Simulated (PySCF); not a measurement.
# C4H7F: electronic excitations at several levels of theory, part 2 of 2

PySCF 2.14.0. Atoms count from 0. The steps go on from the part before.

## (9) Ultraviolet spectrum: wB97X-D/def2-SVPD

The job: settings as JSON, then the geometry in Å.

```
{"job": {"kind": "uv", "xc": "wB97X-D", "basis": "def2-SVPD", "ip": true}, "charge": 0, "multiplicity": 1}
C     -1.581173    -0.334355     0.128377
C     -0.409202     0.630915    -0.028551
C      0.890044     0.052814     0.434592
C      1.924734    -0.240524    -0.347674
F      1.917332    -0.022542    -1.664859
H     -2.522917     0.128180    -0.204415
H     -1.422002    -1.247015    -0.465785
H     -1.712003    -0.640941     1.178355
H     -0.312856     0.939748    -1.080453
H     -0.617241     1.548954     0.548787
H      1.011716    -0.175346     1.498400
H      2.867988    -0.672951    -0.002157
```

With the program's defaults for keys left out, this is: TDDFT wB97X-D/def2-SVPD, vertical, gas phase, core orbitals frozen in the response.

Standard output:

```text
coarse grid: 9776 points
cycle   1  E = -256.1213964269  dE =  5.055e-01  |g| = 4.326e-01  |ddm| = 4.293e+00
cycle   2  E = -256.1270300616  dE = -5.634e-03  |g| = 4.456e-01  |ddm| = 8.856e-01
cycle   3  E = -256.1603948840  dE = -3.336e-02  |g| = 3.954e-02  |ddm| = 4.156e-01
cycle   4  E = -256.1606984966  dE = -3.036e-04  |g| = 1.431e-02  |ddm| = 7.523e-02
cycle   5  E = -256.1607424571  dE = -4.396e-05  |g| = 6.831e-03  |ddm| = 2.896e-02
cycle   6  E = -256.1607532770  dE = -1.082e-05  |g| = 1.076e-03  |ddm| = 1.202e-02
cycle   7  E = -256.1607536985  dE = -4.215e-07  |g| = 5.018e-04  |ddm| = 3.197e-03
final grid: 94040 points
cycle   8  E = -256.1992982366  dE = -8.271e-05  |g| = 5.282e-03  |ddm| = 1.402e-01
cycle   9  E = -256.1992988098  dE = -5.732e-07  |g| = 5.829e-03  |ddm| = 2.074e-02
cycle  10  E = -256.1993041279  dE = -5.318e-06  |g| = 4.196e-04  |ddm| = 4.723e-03
cycle  11  E = -256.1993041783  dE = -5.042e-08  |g| = 2.576e-04  |ddm| = 2.217e-03
cycle  12  E = -256.1993041962  dE = -1.789e-08  |g| = 4.227e-05  |ddm| = 5.715e-04
cycle  13  E = -256.1993041968  dE = -6.717e-10  |g| = 1.475e-05  |ddm| = 1.515e-04
converged SCF energy = -256.1993041968

Static polarisability (au): isotropic 51.844, principal 43.412 47.360 64.759

Singlet excitations
state   eV       nm        f      main configurations
  1   7.1207    174.1   0.04294   H->L+1 0.60, H->L 0.27
  2   7.4996    165.3   0.42159   H->L 0.66, H->L+1 0.30
  3   8.0732    153.6   0.01646   H->L+3 0.47, H->L+2 0.36
  4   8.4101    147.4   0.00073   H->L+2 0.37, H->L+4 0.34, H->L+3 0.23
  5   8.7826    141.2   0.00338   H-2->L 0.59, H-2->L+1 0.12
  6   8.8071    140.8   0.02411   H->L+4 0.53, H->L+3 0.21, H->L+2 0.09
  7   8.9546    138.5   0.00210   H-1->L 0.73
  8   9.2060    134.7   0.00987   H->L+5 0.35, H->L+6 0.29
  9   9.4717    130.9   0.05317   H->L+6 0.36, H->L+5 0.27, H->L+8 0.11
 10   9.6161    128.9   0.01158   H-1->L+1 0.28, H-1->L 0.12, H-3->L 0.10

Triplet excitations (Tamm-Dancoff, eV): 4.5369 7.0393 7.9364 8.3456
Vertical ionisation energy (delta-SCF) = 9.5905 eV
```

Run time: 34 s. Hardware: 1 thread of Arm Neoverse V1, shared host; peak memory 0.76 GiB.

This run: HOMO -9.15 eV, LUMO 2.15 eV; lowest singlet 7.12 eV.

## (10) Excited states and response: LC-wPBE/def2-SVPD

Settings changed since step 9:

```diff
@@ -1,2 +1,2 @@
-{"job": {"kind": "uv", "xc": "wB97X-D", "basis": "def2-SVPD", "ip": true}, "charge": 0, "multiplicity": 1}
+{"job": {"kind": "uv", "xc": "LC-wPBE", "basis": "def2-SVPD", "ip": true}, "charge": 0, "multiplicity": 1}
 C     -1.581173    -0.334355     0.128377
```

Method: TDDFT LC-wPBE/def2-SVPD, vertical, gas phase, core orbitals frozen in the response.

Standard output:

```text
coarse grid: 9776 points
cycle   1  E = -256.0380162739  dE =  5.899e-01  |g| = 4.434e-01  |ddm| = 4.283e+00
cycle   2  E = -256.0529857371  dE = -1.497e-02  |g| = 4.190e-01  |ddm| = 8.675e-01
cycle   3  E = -256.0810843046  dE = -2.810e-02  |g| = 4.682e-02  |ddm| = 3.855e-01
cycle   4  E = -256.0815356393  dE = -4.513e-04  |g| = 1.659e-02  |ddm| = 8.784e-02
cycle   5  E = -256.0816026042  dE = -6.696e-05  |g| = 7.567e-03  |ddm| = 3.485e-02
cycle   6  E = -256.0816156596  dE = -1.306e-05  |g| = 9.648e-04  |ddm| = 1.238e-02
cycle   7  E = -256.0816161997  dE = -5.400e-07  |g| = 5.689e-04  |ddm| = 3.956e-03
final grid: 94040 points
cycle   8  E = -256.1281666616  dE = -2.314e-05  |g| = 8.634e-03  |ddm| = 5.768e-02
cycle   9  E = -256.1281651087  dE =  1.553e-06  |g| = 9.588e-03  |ddm| = 1.604e-02
cycle  10  E = -256.1281795205  dE = -1.441e-05  |g| = 3.899e-04  |ddm| = 6.822e-03
cycle  11  E = -256.1281795726  dE = -5.210e-08  |g| = 1.520e-04  |ddm| = 8.602e-04
cycle  12  E = -256.1281795788  dE = -6.222e-09  |g| = 2.461e-05  |ddm| = 3.682e-04
cycle  13  E = -256.1281795790  dE = -2.030e-10  |g| = 1.060e-05  |ddm| = 6.972e-05
converged SCF energy = -256.1281795790

Static polarisability (au): isotropic 50.625, principal 42.154 46.368 63.355

Singlet excitations
state   eV       nm        f      main configurations
  1   7.4614    166.2   0.05243   H->L 0.65, H->L+1 0.18
  2   7.6065    163.0   0.42209   H->L+1 0.71, H->L+2 0.13, H->L 0.11
  3   8.4636    146.5   0.00668   H->L+3 0.59, H->L+2 0.12, H->L+5 0.10
  4   8.8639    139.9   0.00240   H->L+2 0.45, H->L+4 0.29
  5   8.9466    138.6   0.00167   H-2->L+1 0.33, H-2->L 0.18, H-2->L+2 0.13
  6   9.3053    133.2   0.00112   H-1->L+1 0.31, H-1->L 0.27
  7   9.3537    132.6   0.01894   H->L+4 0.49, H->L+3 0.20, H->L+2 0.08
  8   9.5668    129.6   0.01488   H->L+6 0.32, H->L+5 0.11, H->L+11 0.10
  9   9.8594    125.8   0.03214   H-1->L 0.28, H->L+5 0.18, H->L+6 0.11
 10  10.0267    123.7   0.03289   H-1->L 0.20, H->L+5 0.18, H->L+8 0.11

Triplet excitations (Tamm-Dancoff, eV): 4.2601 7.2143 8.2182 8.4423
Vertical ionisation energy (delta-SCF) = 9.6876 eV
```

Wall time 42 s (1 thread of Arm Neoverse V1, shared host); peak memory 0.74 GiB.

This run: HOMO -10.00 eV, LUMO 2.40 eV; lowest singlet 7.46 eV.

## (11) Ultraviolet spectrum: PBE0/6-31G*

Settings changed since step 10:

```diff
@@ -1,2 +1,2 @@
-{"job": {"kind": "uv", "xc": "LC-wPBE", "basis": "def2-SVPD", "ip": true}, "charge": 0, "multiplicity": 1}
+{"job": {"kind": "uv", "xc": "PBE0", "basis": "6-31G*"}, "charge": 0, "multiplicity": 1}
 C     -1.581173    -0.334355     0.128377
```

Level: TDDFT PBE0/6-31G*, vertical, gas phase, core orbitals frozen in the response.

Standard output:

```text
coarse grid: 9776 points
cycle   1  E = -256.1331522058  dE =  4.201e-01  |g| = 5.053e-01  |ddm| = 2.960e+00
cycle   2  E = -256.1020577386  dE =  3.109e-02  |g| = 6.497e-01  |ddm| = 9.110e-01
cycle   3  E = -256.1857571134  dE = -8.370e-02  |g| = 7.492e-02  |ddm| = 5.300e-01
cycle   4  E = -256.1870234382  dE = -1.266e-03  |g| = 2.867e-02  |ddm| = 9.065e-02
cycle   5  E = -256.1872017365  dE = -1.783e-04  |g| = 1.002e-02  |ddm| = 3.089e-02
cycle   6  E = -256.1872230403  dE = -2.130e-05  |g| = 2.545e-03  |ddm| = 1.111e-02
cycle   7  E = -256.1872244825  dE = -1.442e-06  |g| = 4.215e-04  |ddm| = 2.317e-03
final grid: 94040 points
cycle   8  E = -256.1573510463  dE = -1.875e-05  |g| = 7.671e-03  |ddm| = 1.717e-02
cycle   9  E = -256.1573440361  dE =  7.010e-06  |g| = 9.853e-03  |ddm| = 1.516e-02
cycle  10  E = -256.1573652981  dE = -2.126e-05  |g| = 1.314e-03  |ddm| = 8.710e-03
cycle  11  E = -256.1573656667  dE = -3.686e-07  |g| = 2.141e-04  |ddm| = 1.335e-03
cycle  12  E = -256.1573656764  dE = -9.769e-09  |g| = 9.149e-05  |ddm| = 2.350e-04
cycle  13  E = -256.1573656782  dE = -1.769e-09  |g| = 1.966e-05  |ddm| = 7.917e-05
cycle  14  E = -256.1573656783  dE = -8.612e-11  |g| = 6.209e-06  |ddm| = 2.267e-05
converged SCF energy = -256.1573656783

Static polarisability (au): isotropic 42.689, principal 31.079 40.085 56.903

Singlet excitations
state   eV       nm        f      main configurations
  1   7.7675    159.6   0.43609   H->L 0.94
  2   8.2919    149.5   0.01124   H->L+1 0.85
  3   8.7786    141.2   0.00287   H-2->L 0.85, H-3->L 0.10
  4   8.9859    138.0   0.00252   H-1->L 0.88
  5   9.1054    136.2   0.00645   H->L+2 0.86
  6   9.6767    128.1   0.00177   H-3->L 0.64, H-4->L 0.14, H-2->L 0.10
  7   9.9027    125.2   0.00566   H->L+3 0.63, H->L+5 0.16
  8  10.0667    123.2   0.00362   H->L+5 0.43, H->L+4 0.35, H->L+3 0.15
  9  10.2636    120.8   0.01807   H->L+4 0.61, H->L+5 0.32
 10  10.3757    119.5   0.01626   H-4->L 0.74, H-3->L 0.18

Triplet excitations (Tamm-Dancoff, eV): 4.4197 7.8834 8.3348 8.6725
```

It took 7.8 s on 1 thread of Arm Neoverse V1, shared host; peak memory 0.48 GiB.

Key values: HOMO -6.86 eV, LUMO 1.04 eV; lowest singlet 7.77 eV.

## (12) Ultraviolet spectrum: PBE0/def2-SVP

Settings changed since step 11:

```diff
@@ -1,2 +1,2 @@
-{"job": {"kind": "uv", "xc": "PBE0", "basis": "6-31G*"}, "charge": 0, "multiplicity": 1}
+{"job": {"kind": "uv", "xc": "PBE0", "basis": "def2-SVP"}, "charge": 0, "multiplicity": 1}
 C     -1.581173    -0.334355     0.128377
```

With the program's defaults for keys left out, this is: TDDFT PBE0/def2-SVP, vertical, gas phase, core orbitals frozen in the response.

Standard output:

```text
coarse grid: 9776 points
cycle   1  E = -255.8923995336  dE =  3.837e-01  |g| = 4.780e-01  |ddm| = 3.346e+00
cycle   2  E = -255.8616919176  dE =  3.071e-02  |g| = 6.235e-01  |ddm| = 9.992e-01
cycle   3  E = -255.9392195706  dE = -7.753e-02  |g| = 6.853e-02  |ddm| = 5.853e-01
cycle   4  E = -255.9402141412  dE = -9.946e-04  |g| = 3.165e-02  |ddm| = 9.418e-02
cycle   5  E = -255.9404379927  dE = -2.239e-04  |g| = 9.294e-03  |ddm| = 3.547e-02
cycle   6  E = -255.9404556730  dE = -1.768e-05  |g| = 2.785e-03  |ddm| = 1.138e-02
cycle   7  E = -255.9404574471  dE = -1.774e-06  |g| = 3.676e-04  |ddm| = 2.670e-03
final grid: 94040 points
cycle   8  E = -255.9765903395  dE = -2.142e-05  |g| = 6.884e-03  |ddm| = 2.261e-02
cycle   9  E = -255.9765849612  dE =  5.378e-06  |g| = 8.618e-03  |ddm| = 1.416e-02
cycle  10  E = -255.9766021161  dE = -1.715e-05  |g| = 1.221e-03  |ddm| = 8.466e-03
cycle  11  E = -255.9766024374  dE = -3.213e-07  |g| = 1.894e-04  |ddm| = 1.361e-03
cycle  12  E = -255.9766024449  dE = -7.457e-09  |g| = 8.147e-05  |ddm| = 2.299e-04
cycle  13  E = -255.9766024463  dE = -1.437e-09  |g| = 1.762e-05  |ddm| = 7.663e-05
cycle  14  E = -255.9766024464  dE = -6.662e-11  |g| = 5.544e-06  |ddm| = 2.285e-05
converged SCF energy = -255.9766024464

Static polarisability (au): isotropic 44.320, principal 33.934 40.866 58.159

Singlet excitations
state   eV       nm        f      main configurations
  1   7.5578    164.0   0.29013   H->L 0.65, H->L+1 0.32
  2   7.8178    158.6   0.15017   H->L+1 0.53, H->L 0.28, H->L+2 0.15
  3   8.4526    146.7   0.02413   H->L+2 0.80, H->L+1 0.11
  4   8.6629    143.1   0.00498   H-2->L 0.83, H-3->L 0.09
  5   8.7704    141.4   0.00285   H-1->L 0.91
  6   9.2668    133.8   0.00296   H->L+4 0.85
  7   9.3694    132.3   0.02753   H->L+3 0.89
  8   9.4950    130.6   0.00286   H-3->L 0.46, H->L+5 0.25, H-4->L 0.09
  9   9.5855    129.3   0.00987   H->L+5 0.55, H-3->L 0.21
 10  10.1519    122.1   0.00442   H->L+6 0.76, H->L+8 0.16

Triplet excitations (Tamm-Dancoff, eV): 4.4044 7.4358 8.1480 8.2132
```

Run time: 10 s. Hardware: 1 thread of Arm Neoverse V1, shared host; peak memory 0.54 GiB.

Key values: HOMO -7.11 eV, LUMO 0.71 eV; lowest singlet 7.56 eV.

## (13) Run by run: electronic excitations

Excitations and ground-state properties, with basis size and wall time:

| run | lowest singlet (eV) | brightest (eV) | f | gap (eV) | α (Å³) | μ (D) | functions | time |
| --- | --- | --- | --- | --- | --- | --- | --- | --- |
| LDA/def2-SVPD | 6.25 | 6.85 | 0.132 | 5.39 | 8.08 | 1.31 | 159 | 25 s |
| PBE/def2-SVPD | 6.15 | 7.40 | 0.126 | 5.44 | 7.98 | 1.25 | 159 | 34 s |
| B3LYP/def2-SVPD | 6.53 | 7.10 | 0.186 | 7.16 | 7.79 | 1.37 | 159 | 30 s |
| PBE0/def2-SVPD | 6.77 | 7.31 | 0.272 | 7.65 | 7.71 | 1.36 | 159 | 29 s |
| BHandHLYP/def2-SVPD | 7.00 | 7.53 | 0.411 | 9.51 | 7.54 | 1.49 | 159 | 28 s |
| CAM-B3LYP/def2-SVPD | 6.87 | 7.41 | 0.382 | 9.92 | 7.68 | 1.43 | 159 | 34 s |
| wB97X-D/def2-SVPD | 7.12 | 7.50 | 0.422 | 11.30 | 7.68 | 1.38 | 159 | 34 s |
| LC-wPBE/def2-SVPD | 7.46 | 7.61 | 0.422 | 12.40 | 7.50 | 1.42 | 159 | 42 s |
| PBE0/6-31G* | 7.77 | 7.77 | 0.436 | 7.90 | 6.33 | 1.17 | 84 | 7.8 s |
| PBE0/def2-SVP | 7.56 | 7.56 | 0.290 | 7.82 | 6.57 | 1.24 | 105 | 10 s |

## (14) Results

This closing draws on all 2 parts.

| quantity | value |
| --- | --- |
| point group | C1 |
| rotational constants (main isotopes) | 11.53, 2.74, 2.49 GHz |
| lowest singlet (LDA/def2-SVPD) | 6.25 eV (198 nm), f = 0.047 |
| brightest single state of those computed | state 2, 6.85 eV, f = 0.132 |
| lowest triplet | 4.71 eV |
| vertical ionisation energy (ΔSCF) | 9.65 eV |
| range of the lowest singlet | 6.15 to 7.77 eV |

Single values in the summary come from the first run of each kind that ended normally (LDA/def2-SVPD), which need not be the best level. Relaxing lowered the energy by 0.143 eV in 7 steps; the close pair that moved most is C3–H11, from 1.061 to 1.094 Å. The lowest singlet, at 6.25 eV, is HOMO→LUMO+1 0.86, HOMO→LUMO 0.13 and is weak; of the 10 states computed, the strongest absorption comes from state 2 at 6.85 eV. The lowest triplet lies 1.54 eV below the lowest singlet (triplets in Tamm-Dancoff, singlets in full TDDFT). ΔSCF puts the ionisation energy at 9.65 eV, 3.42 eV above −ε(HOMO). The lowest singlet runs from 6.15 eV (PBE/def2-SVPD) to 7.77 eV (PBE0/6-31G*), while the orbital gap spans 5.39 to 12.40 eV. The lowest state need not be the same one in every run.
